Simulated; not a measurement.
Born–Oppenheimer molecular dynamics of CH₂BN (5 atoms, charge 0, multiplicity 1). It starts from a relaxed structure.

These are results of RKS PBE0/def2-SVP, not measurements.

- ensemble: NVE (velocity Verlet)
- time step: 1 fs
- steps asked: 166
- starting velocities drawn for: 300 K
- seed: 148478

Frames 10 fs apart, positions in Å, forces in eV/Å.

Velocities at 40 fs (Å/ps):

```
B -1.64 -1.19 -0.50
C -4.75 2.34 -1.78
N 4.16 -1.10 1.62
H 5.11 -13.61 2.71
H 11.34 13.78 1.28
```

```xyz
5
Properties=species:S:1:pos:R:3:forces:R:3 time_fs=40 energy_less_start_eV=0.055 T=169
B -0.760 1.231 -0.319 0.29 -0.42 0.07
C -0.524 -0.371 -0.146 0.05 1.39 -0.14
N 0.477 0.380 0.123 -2.08 -0.14 -0.54
H -0.692 -1.438 -0.116 0.20 -0.58 0.12
H 1.387 0.206 0.472 1.53 -0.25 0.48
5
Properties=species:S:1:pos:R:3:forces:R:3 time_fs=50 energy_less_start_eV=0.078 T=108
B -0.761 1.213 -0.321 0.27 0.38 0.05
C -0.538 -0.342 -0.153 0.61 -0.17 0.29
N 0.480 0.363 0.131 -1.80 1.15 -0.71
H -0.587 -1.413 -0.088 -0.33 -0.92 -0.08
H 1.419 0.264 0.434 1.26 -0.45 0.45
5
Properties=species:S:1:pos:R:3:forces:R:3 time_fs=60 energy_less_start_eV=0.050 T=175
B -0.744 1.224 -0.319 -0.17 0.03 -0.01
C -0.528 -0.376 -0.144 0.17 1.76 -0.05
N 0.463 0.395 0.127 -0.86 -1.16 -0.29
H -0.638 -1.443 -0.137 0.11 -0.83 0.10
H 1.397 0.139 0.408 0.75 0.21 0.26
5
Properties=species:S:1:pos:R:3:forces:R:3 time_fs=70 energy_less_start_eV=0.024 T=241
B -0.740 1.244 -0.318 0.09 -0.48 0.11
C -0.527 -0.381 -0.141 -0.38 1.00 -0.32
N 0.453 0.376 0.122 0.35 0.57 0.12
H -0.583 -1.451 -0.128 -0.06 -0.96 0.10
H 1.423 0.258 0.429 -0.01 -0.13 -0.01
5
Properties=species:S:1:pos:R:3:forces:R:3 time_fs=80 energy_less_start_eV=0.055 T=165
B -0.732 1.233 -0.311 0.02 -0.05 -0.02
C -0.546 -0.378 -0.154 1.15 1.11 0.39
N 0.459 0.378 0.122 -0.16 0.20 -0.09
H -0.540 -1.446 -0.062 -0.26 -1.00 -0.06
H 1.444 0.309 0.449 -0.74 -0.26 -0.22
5
Properties=species:S:1:pos:R:3:forces:R:3 time_fs=90 energy_less_start_eV=0.079 T=105
B -0.731 1.221 -0.308 -0.57 0.35 -0.26
C -0.519 -0.378 -0.147 -0.86 1.19 -0.29
N 0.446 0.397 0.114 2.10 -1.14 0.83
H -0.656 -1.436 -0.088 0.12 -1.02 0.07
H 1.407 0.158 0.467 -0.79 0.62 -0.35
5
Properties=species:S:1:pos:R:3:forces:R:3 time_fs=100 energy_less_start_eV=0.062 T=152
B -0.762 1.231 -0.321 0.40 -0.28 0.14
C -0.538 -0.363 -0.148 0.95 1.09 0.14
N 0.479 0.371 0.126 0.20 0.06 0.20
H -0.616 -1.435 -0.114 -0.14 -0.82 0.05
H 1.475 0.244 0.472 -1.42 -0.06 -0.53
5
Properties=species:S:1:pos:R:3:forces:R:3 time_fs=110 energy_less_start_eV=0.067 T=138
B -0.769 1.226 -0.326 0.34 -0.06 0.15
C -0.526 -0.348 -0.145 -0.51 -0.12 -0.13
N 0.472 0.364 0.132 1.85 0.96 0.35
H -0.605 -1.419 -0.122 -0.20 -0.88 -0.02
H 1.481 0.195 0.424 -1.49 0.11 -0.35
5
Properties=species:S:1:pos:R:3:forces:R:3 time_fs=120 energy_less_start_eV=0.094 T=70
B -0.750 1.217 -0.319 -0.23 0.24 -0.05
C -0.529 -0.371 -0.145 0.45 1.76 0.05
N 0.468 0.399 0.127 0.81 -2.18 0.24
H -0.663 -1.439 -0.139 0.15 -0.69 0.09
H 1.442 0.094 0.424 -1.18 0.86 -0.33
5
Properties=species:S:1:pos:R:3:forces:R:3 time_fs=130 energy_less_start_eV=0.065 T=141
B -0.742 1.226 -0.313 0.05 0.07 0.00
C -0.533 -0.359 -0.148 -0.33 -0.42 -0.17
N 0.458 0.366 0.119 1.69 1.43 0.61
H -0.572 -1.435 -0.097 -0.26 -0.78 0.00
H 1.450 0.310 0.467 -1.14 -0.30 -0.44
5
Properties=species:S:1:pos:R:3:forces:R:3 time_fs=140 energy_less_start_eV=0.035 T=213
B -0.732 1.240 -0.308 -0.04 -0.29 -0.05
C -0.538 -0.391 -0.153 0.87 1.49 0.29
N 0.457 0.387 0.118 -0.07 -0.67 0.08
H -0.606 -1.470 -0.069 0.04 -0.47 -0.01
H 1.436 0.282 0.468 -0.81 -0.06 -0.30
5
Properties=species:S:1:pos:R:3:forces:R:3 time_fs=150 energy_less_start_eV=0.046 T=185
B -0.730 1.236 -0.310 -0.42 0.03 -0.16
C -0.518 -0.381 -0.145 -1.28 0.35 -0.36
N 0.442 0.390 0.115 1.56 -0.30 0.49
H -0.594 -1.459 -0.085 0.06 -0.48 0.02
H 1.389 0.161 0.436 0.07 0.40 0.01
```

Of the whole run (166 fs, mean temperature of the second half 150 K): The conserved energy stayed within 1.2 meV per atom of its start (net change 0.8 meV per atom), so the integration is sound. Over the second half the temperature averaged 0.50 of the 300 K drawn at the start: a run that starts near a minimum puts about half its kinetic energy into the potential. A run of 0.17 ps of so small a system gives no equilibrium averages.

Time of the run: 2.3 min on 1 thread of Arm Neoverse V2, with other jobs on the host, peak memory 0.091 GiB.
